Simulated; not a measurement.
The input, for the program:

```yaml
crystal:
  periodic: [false, false, false]
  atoms:
    - {symbol: Al, position_ang: [0.000000, 0.000000, 0.000000]}
    - {symbol: S, position_ang: [0.000000, 0.000000, 2.031600]}
basis:
  gaussian: {orbitals: 6-31G}
magnetization: {spin_polarized: false, initial_magnetization: 3}
correlation: {method: mp2, electrons: all}
```

```sh
$ dft run in.yaml --threads 1 --pin off --events-out ev --progress --plain --max-ram 2393MiB
```

The program prints:

```
279 factors; integrals over basis functions are off by at most 1.1e-4 eV
mean field evaluation 1: about -17395.1577 eV, gradient 6.5e0 eV
mean field evaluation 2: about -17395.1642 eV, gradient 6.5e0 eV
mean field evaluation 4: about -17395.9559 eV, gradient 9.9e-1 eV
mean field evaluation 8: about -17395.9903 eV, gradient 1.3e-4 eV
mean field evaluation 16: about -17396.0391 eV, gradient 3.4e-1 eV
mean field evaluation 32: about -17395.9903 eV, gradient 1.8e-4 eV
mean field evaluation 64: about -17395.9903 eV, gradient 3.4e-6 eV
mean field evaluation 96: about -17396.0437 eV, gradient 1.1e0 eV
mean field evaluation 128: about -17396.2591 eV, gradient 1.3e-1 eV
mean field -17396.27924731 eV, -639.3014707169 hartree, gradient 3.8e-6 eV, S^2 3.750000; 9 other end points of the search recorded, 0 dependent functions left out
mean field evaluation 160: about -17396.3238 eV, gradient 3.1e-2 eV
reference -17396.27924731 eV, -639.3014707169 hartree; 16, 13 occupied and 10, 13 virtual orbitals, 279 factors
second order -1.31566991 eV of doubles, -0.01529913 eV of singles
Total energy: -17397.61021634 eV, -639.3503829267 hartree
```

Ran on 1 thread of AMD EPYC 9B14, shared host: 0.57 s wall, 0.17 GiB peak host memory.
